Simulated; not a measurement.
Compounds of Si with 4 ligands, in which CH3 is traded for F. Quantity: electronic atomisation energy to ground-state atoms, in kcal/mol. Structures are relaxed separately at B3LYP-D3(BJ)/def2-TZVP. Cores are frozen in the correlated levels unless marked. UHF or UKS for open shells. Spin-orbit coupling is left out. No relativistic terms. CBS marks a two-point X^-3 extrapolation of the correlation energy; Hartree-Fock from the larger set. [CCSD(T)-MP2]/basis is that difference in the basis named. The first level has limits of its own: it lacks core correlation, which all-electron functionals hold.

```json
[
 {"n(F)": "0", "species (SMILES)": "C[Si](C)(C)C", "RI-MP2/CBS(aug-cc-pV(T+d)Z,aug-cc-pV(Q+d)Z)+[CCSD(T)-MP2]/aug-cc-pV(T+d)Z": "1543.5", "PBE/def2-TZVPD": "1545.7", "PBE0-D4/def2-TZVPD (unnamed code + dftd4)": "1544.0"},
 {"n(F)": "1", "species (SMILES)": "C[Si](C)(C)F", "RI-MP2/CBS(aug-cc-pV(T+d)Z,aug-cc-pV(Q+d)Z)+[CCSD(T)-MP2]/aug-cc-pV(T+d)Z": "1303.0", "PBE/def2-TZVPD": "1303.9", "PBE0-D4/def2-TZVPD (unnamed code + dftd4)": "1298.4"},
 {"n(F)": "2", "species (SMILES)": "C[Si](C)(F)F", "RI-MP2/CBS(aug-cc-pV(T+d)Z,aug-cc-pV(Q+d)Z)+[CCSD(T)-MP2]/aug-cc-pV(T+d)Z": "1063.5", "PBE/def2-TZVPD": "1062.5", "PBE0-D4/def2-TZVPD (unnamed code + dftd4)": "1053.6"},
 {"n(F)": "3", "species (SMILES)": "C[Si](F)(F)F", "RI-MP2/CBS(aug-cc-pV(T+d)Z,aug-cc-pV(Q+d)Z)+[CCSD(T)-MP2]/aug-cc-pV(T+d)Z": "?", "PBE/def2-TZVPD": "?", "PBE0-D4/def2-TZVPD (unnamed code + dftd4)": "?"},
 {"n(F)": "4", "species (SMILES)": "F[Si](F)(F)F", "RI-MP2/CBS(aug-cc-pV(T+d)Z,aug-cc-pV(Q+d)Z)+[CCSD(T)-MP2]/aug-cc-pV(T+d)Z": "576.3", "PBE/def2-TZVPD": "569.1", "PBE0-D4/def2-TZVPD (unnamed code + dftd4)": "554.5"}
]
```

Q: Fit a straight line through the known rows at each level by least squares, predict the withheld row (n(F) = 3), and compare with the run.

A: 
- The known rows have mean n(F) = 1.75 and Σ(n(F) - mean)² = 8.75.
- RI-MP2/CBS(aug-cc-pV(T+d)Z,aug-cc-pV(Q+d)Z)+[CCSD(T)-MP2]/aug-cc-pV(T+d)Z: mean 1121.575, Σ(n(F) - mean)(y - mean) = -2115.825, slope -241.809 kcal/mol a step; the line gives 1121.575 + (-241.809)×(3 - 1.75) = 819.3; the run gives 822.4, +3.1 from the line, whose largest residual on the known rows is 2.4.
- PBE/def2-TZVPD: mean 1120.300, Σ(n(F) - mean)(y - mean) = -2136.800, slope -244.206 kcal/mol a step; the line gives 1120.300 + (-244.206)×(3 - 1.75) = 815.0; the run gives 818.8, +3.8 from the line, whose largest residual on the known rows is 3.3.
- PBE0-D4/def2-TZVPD: mean 1112.625, Σ(n(F) - mean)(y - mean) = -2164.775, slope -247.403 kcal/mol a step; the line gives 1112.625 + (-247.403)×(3 - 1.75) = 803.4; the run gives 806.8, +3.4 from the line, whose largest residual on the known rows is 2.8.
- PBE minus the first level along the series: +2.2, +0.9, -1.0, -3.6, -7.2 kcal/mol.
